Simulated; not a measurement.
The input, for the program:

```yaml
crystal:
  periodic: [false, false, false]
  atoms:
    - {symbol: As, position_ang: [0.000000, 0.000000, 0.000000]}
    - {symbol: Mg, position_ang: [0.000000, 0.000000, 2.601600]}
basis:
  gaussian: {orbitals: 6-31G, fitting: {mean_field: def2-universal-jkfit}}
magnetization: {spin_polarized: false, initial_magnetization: 1}
hamiltonian: {xc: hf}
accuracy: high
output: {orbitals: {seedname: orbitals}}
```

```sh
$ dft run in.yaml --threads 1 --pin off --events-out ev --progress --plain --max-ram 2393MiB
```

Log:

```
378 factors; integrals over basis functions are off by at most 1.6e-2 eV
mean field evaluation 1: about -66215.3639 eV, gradient 9.6e0 eV
mean field evaluation 2: about -66215.6703 eV, gradient 7.8e0 eV
mean field evaluation 4: about -66216.0429 eV, gradient 4.8e-1 eV
mean field evaluation 8: about -66213.4833 eV, gradient 8.6e0 eV
mean field evaluation 16: about -66216.0084 eV, gradient 8.6e-1 eV
mean field evaluation 32: about -66216.0424 eV, gradient 4.8e-1 eV
mean field evaluation 64: about -66215.7276 eV, gradient 6.6e-2 eV
mean field -66216.04698837 eV, -2433.3948439740 hartree, gradient 1.8e-8 eV, S^2 0.750000; 1 other end points of the search recorded, 0 dependent functions left out
reference -66216.04698837 eV, -2433.3948439740 hartree; 23, 22 occupied and 19, 20 virtual orbitals, 378 factors
Total energy: -66216.04698837 eV, -2433.3948439740 hartree
```

Ran on 1 thread of Arm Neoverse V2, shared host: 0.93 s wall, 0.2 GiB peak host memory.
